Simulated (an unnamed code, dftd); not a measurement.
Species: CH₃S, charge 0, doublet. CH3S (SMILES [CH2]S, doublet).
B3LYP-D3(BJ)/def2-TZVP minimum from the unnamed code:
```
C
H 1 1.0766
H 1 1.0777 2 121.19
S 1 1.7159 2 121.95 3 -180.00
H 4 1.3430 1 98.20 2 0.00
```
Charge 0, spin multiplicity 2.

Wanted: enthalpy of formation at 298 K (by atomisation, with harmonic B3LYP-D3(BJ) thermal terms and the atoms' measured values of the G2/97 table; no spin-orbit terms), in kcal/mol. Open shells are spin-unrestricted; no spin-orbit coupling. Correlated methods leave the cores frozen. Rows without X2C or -DK are non-relativistic. CBS(X,Y): correlation extrapolated as X^-3, Hartree-Fock from the larger set (Q,5: extrapolated as (X+1)exp(-9√X)). A bracket is a step between two methods taken in the basis named. Functionals run without relativity, which enters their misses. 'core' is core correlation in cc-pwCVTZ (1s frozen past Ne), 'X2C' scalar relativity in cc-pVTZ-DK, both at CCSD(T). For partners of very few electrons the exact lower level stands in for a higher one.

```json
[
 {"level": "HF/cc-pV(D+d)Z", "program": "unnamed code", "enthalpy of formation at 298 K (kcal/mol)": "144.2", "difference against the last row": "108.0"},
 {"level": "HF/CBS(cc-pV(Q+d)Z,cc-pV(5+d)Z)", "program": "unnamed code", "enthalpy of formation at 298 K (kcal/mol)": "137.4", "difference against the last row": "101.2"},
 {"level": "r2SCAN-D3(BJ)/def2-TZVPD", "program": "unnamed code + dftd3", "enthalpy of formation at 298 K (kcal/mol)": "31.6", "difference against the last row": "-4.6"},
 {"level": "r2SCAN/def2-TZVPD", "program": "unnamed code", "enthalpy of formation at 298 K (kcal/mol)": "32.0", "difference against the last row": "-4.2"},
 {"level": "B3LYP-D4/def2-TZVPD", "program": "unnamed code + dftd4", "enthalpy of formation at 298 K (kcal/mol)": "35.2", "difference against the last row": "-1.0"},
 {"level": "PBE0-D4/def2-TZVPD", "program": "unnamed code + dftd4", "enthalpy of formation at 298 K (kcal/mol)": "33.4", "difference against the last row": "-2.8"},
 {"level": "wB97M-V/def2-TZVPD", "program": "unnamed code", "enthalpy of formation at 298 K (kcal/mol)": "34.9", "difference against the last row": "-1.3"},
 {"level": "MP2/CBS(cc-pV(T+d)Z,cc-pV(Q+d)Z)", "program": "unnamed code", "enthalpy of formation at 298 K (kcal/mol)": "36.6", "difference against the last row": "0.4"},
 {"level": "CCSD(T)/cc-pV(T+d)Z", "program": "unnamed code", "enthalpy of formation at 298 K (kcal/mol)": "48.1", "difference against the last row": "11.9"},
 {"level": "CCSD(T)/cc-pV(5+d)Z", "program": "unnamed code", "enthalpy of formation at 298 K (kcal/mol)": "39.3", "difference against the last row": "3.1"},
 {"level": "CCSD(T)/CBS(cc-pV(T+d)Z,cc-pV(Q+d)Z) + core + X2C", "program": "unnamed code", "enthalpy of formation at 298 K (kcal/mol)": "36.4", "difference against the last row": "0.2"},
 {"level": "CCSDT(Q)/cc-pV(T+d)Z", "program": "unnamed code", "enthalpy of formation at 298 K (kcal/mol)": "47.9", "difference against the last row": "11.7"},
 {"level": "CCSD(T)/CBS(cc-pV(Q+d)Z,cc-pV(5+d)Z) + [CCSDT(Q) - CCSD(T)]/cc-pV(T+d)Z + core + X2C", "program": "unnamed code", "enthalpy of formation at 298 K (kcal/mol)": "36.2", "difference against the last row": "0.0"}
]
```
